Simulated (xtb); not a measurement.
**GFN1-xTB run of C3H6NO (SMILES [CH2]CC(N)=O)**

Aim: the vertical doublet–quartet gap of C3H6NO at GFN1-xTB, from 2 runs. 

The calculation is run with xtb 6.7.1.

3 further runs of the same task are left out: 1 that didn't finish, 2 set aside as unsound or not needed.

## (1) The structure to begin with

C3H6NO: 11 atoms, total charge 0, spin state doublet. As SMILES, `[CH2]CC(N)=O`. The shape is that of a GFN2-xTB optimisation. This is one conformer, not always the lowest.

Bond lengths: C1–C2 1.466 Å, C2–C3 1.545 Å, C3–N4 1.351 Å, C3–O5 1.206 Å, C1–H6 1.072 Å, C1–H7 1.074 Å, C2–H8 1.092 Å, C2–H9 1.089 Å, N4–H10 1.007 Å, N4–H11 1.004 Å. Some angles: C1–C2–C3 106.5°, C2–C3–N4 113.4°, C2–C3–O5 123.2°, N4–C3–O5 123.4°, C1–C2–H8 112.3°, C1–C2–H9 111.6°, C3–C2–H8 108.5°, C3–C2–H9 107.4°, C2–C1–H6 120.0°, C2–C1–H7 120.3°.

## (2) Energy and gradient at GFN1-xTB

The input, mol.coord:

```
$coord
     -2.813121898163      0.566143049677      0.545412754089  c
     -0.956352597151      0.291641432813     -1.492789152148  c
      1.673428072401      0.651407492420     -0.275654349799  c
      2.514053841680     -1.424097607518      0.950947980434  n
      2.826822412566      2.614946319473     -0.356496833411  o
     -3.474828397962      2.407473288251      1.071229048267  h
     -3.172094272797     -0.972887700741      1.818464552466  h
     -1.022133963549     -1.576655197559     -2.366995354661  h
     -1.177847396218      1.757313015073     -2.921440999626  h
      4.133095596214     -1.312849430561      1.943753394529  h
      1.468978602978     -3.002472455850      1.083550062599  h
$end
```

Launch:

```console
xtb --gfn 1 --json --grad --chrg 0 -u 1 -- mol.coord > mol.out 2> xtb.err
```

What it wrote:

```text
* xtb version 6.7.1
[...]
          :  # basis functions                  32          :
[...]
          :  # electrons                        29          :
[...]
          :  Hamiltonian                  GFN1-xTB          :
[...]
          :  net charge                          0          :
          :  unpaired electrons                  1          :
[...]
   *** convergence criteria satisfied after 10 iterations ***
[...]
         ::                     SUMMARY                     ::
         :::::::::::::::::::::::::::::::::::::::::::::::::::::
         :: total energy             -17.412482724833 Eh    ::
         :: gradient norm              0.009430706990 Eh/a0 ::
         :: HOMO-LUMO gap              3.077045733703 eV    ::
         ::.................................................::
         :: SCC energy               -17.611539552624 Eh    ::
         :: -> electrostatic           0.068755069919 Eh    ::
         :: repulsion energy           0.202381893392 Eh    ::
         :: dispersion energy         -0.003325065602 Eh    ::
         :: halogen bond corr.         0.000000000000 Eh    ::
         :: add. restraining           0.000000000000 Eh    ::
         :: total charge              -0.000000000000 e     ::
         :::::::::::::::::::::::::::::::::::::::::::::::::::::
[...]
        15        1.0000           -0.3522137              -9.5842 (HOMO)
        16                         -0.2391344              -6.5072 (LUMO)
[...]
     #   Z sym  total        # sym  WBO       # sym  WBO       # sym  WBO
 ---------------------------------------------------------------------------
     1   6 c    3.286 --     2 c    1.108     7 h    0.988     6 h    0.986
     2   6 c    3.996 --     1 c    1.108     9 h    0.968     8 h    0.964
                             3 c    0.884
     3   6 c    3.885 --     5 o    1.673     4 n    1.225     2 c    0.884
     4   7 n    3.249 --     3 c    1.225    11 h    0.923    10 h    0.909
                             5 o    0.155
     5   8 o    1.979 --     3 c    1.673     4 n    0.155
     6   1 h    1.002 --     1 c    0.986
     7   1 h    1.005 --     1 c    0.988
     8   1 h    1.007 --     2 c    0.964
     9   1 h    1.009 --     2 c    0.968
    10   1 h    0.946 --     4 n    0.909
    11   1 h    0.953 --     4 n    0.923
[...]
          | TOTAL ENERGY              -17.412482724833 Eh   |
          | GRADIENT NORM               0.009430706990 Eh/α |
          | HOMO-LUMO GAP               3.077045733703 eV   |
           -------------------------------------------------
[...]
```

Standard error:

```text
normal termination of xtb
```

Run time: 0.034 s. Hardware: 1 thread of Intel Xeon Platinum 8488C (Sapphire Rapids), shared host.

## (3) The quartet: the charge distribution at GFN1-xTB

The input, input.xyz:

```xyz
11
C3H6NO
C     -1.488640     0.299590     0.288620
C     -0.506080     0.154330    -0.789950
C      0.885540     0.344710    -0.145870
N      1.330380    -0.753600     0.503220
O      1.495890     1.383770    -0.188650
H     -1.838800     1.273980     0.566870
H     -1.678600    -0.514830     0.962290
H     -0.540890    -0.834330    -1.252560
H     -0.623290     0.929930    -1.545960
H      2.187140    -0.694730     1.028590
H      0.777350    -1.588840     0.573390
```

Launch:

```console
xtb input.xyz --gfn1 --uhf 3 --json --vfukui | tee out.txt
```

What it wrote:

```text
* xtb version 6.7.1
[...]
[WARNING] Please study the warnings concerning your input carefully
-1- prog_main_parseArguments: The use of '--gfn1' is discouraged, please use '--gfn 1' next time
########################################################################
[...]
          :  # basis functions                  32          :
[...]
          :  # electrons                        29          :
[...]
          :  Hamiltonian                  GFN1-xTB          :
[...]
          :  net charge                          0          :
          :  unpaired electrons                  3          :
[...]
   *** convergence criteria satisfied after 17 iterations ***
[...]
         ::                     SUMMARY                     ::
         :::::::::::::::::::::::::::::::::::::::::::::::::::::
         :: total energy             -17.181993968269 Eh    ::
         :: gradient norm              0.212639311118 Eh/a0 ::
         :: HOMO-LUMO gap              1.709489788393 eV    ::
         ::.................................................::
         :: SCC energy               -17.381050796065 Eh    ::
         :: -> electrostatic           0.050197106054 Eh    ::
         :: repulsion energy           0.202381893397 Eh    ::
         :: dispersion energy         -0.003325065602 Eh    ::
         :: halogen bond corr.         0.000000000000 Eh    ::
         :: add. restraining           0.000000000000 Eh    ::
         :: total charge               0.000000000000 e     ::
         :::::::::::::::::::::::::::::::::::::::::::::::::::::
[...]
        16        1.0000           -0.2112799              -5.7492 (HOMO)
        17                         -0.1484573              -4.0397 (LUMO)
[...]
     #   Z sym  total        # sym  WBO       # sym  WBO       # sym  WBO
 ---------------------------------------------------------------------------
     1   6 C    3.150 --     2 C    1.048     7 H    0.986     6 H    0.985
     2   6 C    3.925 --     1 C    1.048     9 H    0.970     8 H    0.963
                             3 C    0.771     5 O    0.107
     3   6 C    3.333 --     5 O    1.466     4 N    0.994     2 C    0.771
     4   7 N    3.086 --     3 C    0.994    11 H    0.923    10 H    0.907
                             5 O    0.161
     5   8 O    1.786 --     3 C    1.466     4 N    0.161     2 C    0.107
     6   1 H    1.011 --     1 C    0.985
     7   1 H    1.012 --     1 C    0.986
     8   1 H    1.011 --     2 C    0.963
     9   1 H    1.008 --     2 C    0.970
    10   1 H    0.942 --     4 N    0.907
    11   1 H    0.955 --     4 N    0.923
[...]
          | TOTAL ENERGY              -17.181993968269 Eh   |
          | GRADIENT NORM               0.212639311118 Eh/α |
          | HOMO-LUMO GAP               1.709489788393 eV   |
           -------------------------------------------------
[...]
```

Standard error:

```text
normal termination of xtb
```

Wall time 0.047 s (1 thread of Intel Xeon Platinum 8488C (Sapphire Rapids), shared host).

Atomic charges (e):

| atom | Mulliken | CM5 |
| --- | --- | --- |
| C1 | -0.107 | -0.213 |
| C2 | +0.003 | -0.093 |
| C3 | +0.286 | +0.379 |
| N4 | -0.363 | -0.823 |
| O5 | -0.451 | -0.495 |
| H6 | +0.043 | +0.097 |
| H7 | +0.026 | +0.080 |
| H8 | +0.032 | +0.091 |
| H9 | +0.057 | +0.116 |
| H10 | +0.249 | +0.442 |
| H11 | +0.225 | +0.418 |

## (4) What came out

Level: GFN1-xTB.

| quantity | value |
| --- | --- |
| doublet: total energy | -17.41248 Eh |
| doublet: dipole moment | 4.75 D |
| doublet: HOMO energy (partly filled) | -9.58 eV |
| doublet: LUMO energy | -6.51 eV |
| doublet: dispersion energy | -8.73 kJ/mol |
| doublet: largest force on an atom | 0.266 eV/Å |
| quartet: total energy | -17.18199 Eh |
| quartet: dipole moment | 4.71 D |
| quartet: HOMO energy (partly filled) | -5.75 eV |
| quartet: LUMO energy | -4.04 eV |
| quartet: dispersion energy | -8.73 kJ/mol |
| vertical energy of the quartet above the doublet | 6.272 eV |

**Reading.** The method runs without spin polarisation, so open shells lack the exchange term that lowers high spin: such gaps come out too high and can have the wrong sign. The largest force (doublet) is 0.27 eV/Å: the shape isn't a stationary point for this species at this level. At this shape the quartet lies 6.27 eV (145 kcal/mol) above the doublet. Mulliken charges (doublet) run from -0.53 on O5 to +0.49 on C3.
